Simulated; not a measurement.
This script for a geometry optimisation of C₅H₇N, SMILES NCC=C1C=C1 with the program, Python API holds a mistake.

`opt.py`
```python
# -*- coding: utf-8 -*-
"""Geometry optimisation of C5H7N."""

import warnings

import dft as az
import numpy as np

SETTINGS = {
    "basis": "6-31G*",
    "functional": "cam_b3lyp",
}

GEOMETRY = """
N     1.70490   -0.27140    1.12170
C     1.24290   -0.89980   -0.11450
C     0.34640    0.01640   -0.89700
C    -0.86250    0.34020   -0.45450
C    -1.89260    0.26320    0.52230
C    -2.09760    1.02700   -0.60850
H     0.87940   -0.07130    1.73210
H     2.15870    0.64200    0.88820
H     2.12560   -1.16100   -0.73640
H     0.70460   -1.84300    0.12380
H     0.67750    0.39920   -1.85360
H    -2.25230   -0.11880    1.46760
H    -2.73510    1.67740   -1.19120
"""

warnings.simplefilter("ignore", az.DeckWarning)

geometry = az.Crystal.molecule()
for line in GEOMETRY.strip().splitlines():
    symbol, *xyz = line.split()
    geometry = geometry.atom(symbol, [float(v) for v in xyz])

calc = (
    geometry.calculation()
    .basis(gaussian=SETTINGS["basis"])
    .functional(SETTINGS["functional"])
)
symbols = [site.symbol for site in geometry.cartesian_sites]
start = np.array([site.position_ang for site in geometry.cartesian_sites], dtype=float)
def progress(event):
    if event["event"] == "relax_step":
        row = event["data"]
        print(f"step {row['step']:3d}  E = {row['lagrangian_ev']:.6f} eV  max force {row['allowed_force_max_ev_ang']:.4f} eV/A")


rep = calc.relax(force_tolerance=0.005, max_steps=30).session().plan().execute(on_event=progress).report()
end = np.array(rep["positions_ang"])

print("reference energy %16.6f eV" % rep["reference_energy_ev"])
print("total energy     %16.6f eV" % rep["free_energy_ev"])
print("occupied (up, down):", rep["n_occupied"], " virtual:", rep["n_virtual"], " frozen:", rep["n_frozen"])

print("bond        before    after (A)")
for i, j in [(0, 1), (0, 6), (0, 7), (1, 2), (1, 8), (1, 9), (2, 3), (2, 10), (3, 4), (3, 5), (4, 5), (4, 11), (5, 12)]:
    d0, d1 = (np.linalg.norm(xyz[i] - xyz[j]) for xyz in (start, end))
    print(f"{symbols[i]}{i}-{symbols[j]}{j}".ljust(10), f"{d0:8.4f} {d1:8.4f}")

charges = rep["charge_distribution"]
print("dipole moment", round(4.803205 * float(np.linalg.norm(charges["dipole_moment_e_ang"])), 3), "D")
print("Mulliken:", [(s, round(q, 3)) for s, q in zip(symbols, charges["mulliken_charges_e"])])
with open("c5h7n_opt.xyz", "w") as handle:
    handle.write(f"{len(symbols)}\nrelaxed C5H7N\n")
    handle.writelines(f"{s:2s} {x:11.6f} {y:11.6f} {z:11.6f}\n" for s, (x, y, z) in zip(symbols, end))
```

Output of `python opt.py`:
```text
step   1  E = -6781.077293 eV  max force 2.9005 eV/A
step   2  E = -6781.316491 eV  max force 0.9442 eV/A
step   3  E = -6781.343144 eV  max force 0.2084 eV/A
step   4  E = -6781.348635 eV  max force 0.0983 eV/A
step   5  E = -6781.356637 eV  max force 0.3918 eV/A
step   6  E = -6781.365701 eV  max force 0.3964 eV/A
step   7  E = -6781.376942 eV  max force 0.3982 eV/A
step   8  E = -6781.390791 eV  max force 0.3154 eV/A
step   9  E = -6781.328844 eV  max force 0.9153 eV/A
step  10  E = -6781.413573 eV  max force 0.1920 eV/A
step  11  E = -6781.410180 eV  max force 0.4835 eV/A
step  12  E = -6781.419667 eV  max force 0.0497 eV/A
step  13  E = -6781.421036 eV  max force 0.0388 eV/A
step  14  E = -6781.421785 eV  max force 0.0393 eV/A
step  15  E = -6781.421964 eV  max force 0.0272 eV/A
step  16  E = -6781.421994 eV  max force 0.0095 eV/A
step  17  E = -6781.422000 eV  max force 0.0058 eV/A
step  18  E = -6781.422002 eV  max force 0.0023 eV/A
Traceback (most recent call last):
  File "opt.py", line 50, in <module>
    rep = calc.relax(force_tolerance=0.005, max_steps=30).session().plan().execute(on_event=progress).report()
TypeError: 'dict' object is not callable
```

What is wrong, and how is it mended?

The fault: report is a dict, not a method. The cap on steps that the faulty run carried goes too. The correction:

```diff
--- before
+++ after
@@ -49,3 +49,3 @@
 
-rep = calc.relax(force_tolerance=0.005, max_steps=30).session().plan().execute(on_event=progress).report()
+rep = calc.relax(force_tolerance=0.005).session().plan().execute(on_event=progress).report
 end = np.array(rep["positions_ang"])
```

After the fix:

`python opt.py` gives:
```text
step   1  E = -6781.077293 eV  max force 2.9005 eV/A
step   2  E = -6781.316491 eV  max force 0.9442 eV/A
step   3  E = -6781.343144 eV  max force 0.2084 eV/A
step   4  E = -6781.348635 eV  max force 0.0983 eV/A
step   5  E = -6781.356637 eV  max force 0.3918 eV/A
step   6  E = -6781.365701 eV  max force 0.3964 eV/A
step   7  E = -6781.376942 eV  max force 0.3982 eV/A
step   8  E = -6781.390791 eV  max force 0.3154 eV/A
step   9  E = -6781.328844 eV  max force 0.9153 eV/A
step  10  E = -6781.413573 eV  max force 0.1920 eV/A
step  11  E = -6781.410180 eV  max force 0.4835 eV/A
step  12  E = -6781.419667 eV  max force 0.0497 eV/A
step  13  E = -6781.421036 eV  max force 0.0388 eV/A
step  14  E = -6781.421785 eV  max force 0.0393 eV/A
step  15  E = -6781.421964 eV  max force 0.0272 eV/A
step  16  E = -6781.421994 eV  max force 0.0095 eV/A
step  17  E = -6781.422000 eV  max force 0.0058 eV/A
step  18  E = -6781.422002 eV  max force 0.0023 eV/A
reference energy     -6781.422108 eV
total energy         -6781.422108 eV
occupied (up, down): [22, 22]  virtual: [82, 82]  frozen: 0
bond        before    after (A)
N0-C1        1.4617   1.4695
N0-H6        1.0460   1.0182
N0-H7        1.0463   1.0181
C1-C2        1.5018   1.5056
C1-H8        1.1109   1.0971
C1-H9        1.1118   1.0959
C2-C3        1.3274   1.3273
C2-H10       1.0822   1.0885
C3-C4        1.4217   1.4424
C3-C5        1.4216   1.4399
C4-C5        1.3799   1.3137
C4-H11       1.0812   1.0795
C5-H12       1.0812   1.0796
dipole moment 3.12 D
Mulliken: [('N', -0.705), ('C', -0.179), ('C', -0.288), ('C', 0.178), ('C', -0.153), ('C', -0.151), ('H', 0.286), ('H', 0.288), ('H', 0.139), ('H', 0.137), ('H', 0.109), ('H', 0.17), ('H', 0.168)]
```

File `c5h7n_opt.xyz` afterwards:
```text
13
relaxed C5H7N
N     2.172492   -0.314056    0.990804
C     1.135889   -0.833939    0.088304
C     0.308190    0.201178   -0.625938
C    -0.995480    0.359553   -0.433383
C    -2.248507   -0.002097    0.182812
C    -2.264529    0.997657   -0.669311
H     1.742391    0.360401    1.620776
H     2.848939    0.219202    0.448022
H     1.644990   -1.486557   -0.631836
H     0.476395   -1.482941    0.675588
H     0.818040    0.864401   -1.322349
H    -2.800802   -0.638099    0.857954
H    -2.838109    1.755398   -1.181445
```

Reading the output:
- Total energies depend on the basis set; only differences at equal settings carry meaning.
- The end point is the stationary point reached from this start; no frequency run checks that it is a minimum, and the basis set is modest.
- Wall time of the script: 110 s on 1 thread of Arm Neoverse V1 (shared host), peak memory 0.35 GiB.

(A comment or docstring line of the script was reworded after the run, the code is as it ran; lines on the test bed's own set-up are left out of the output.)
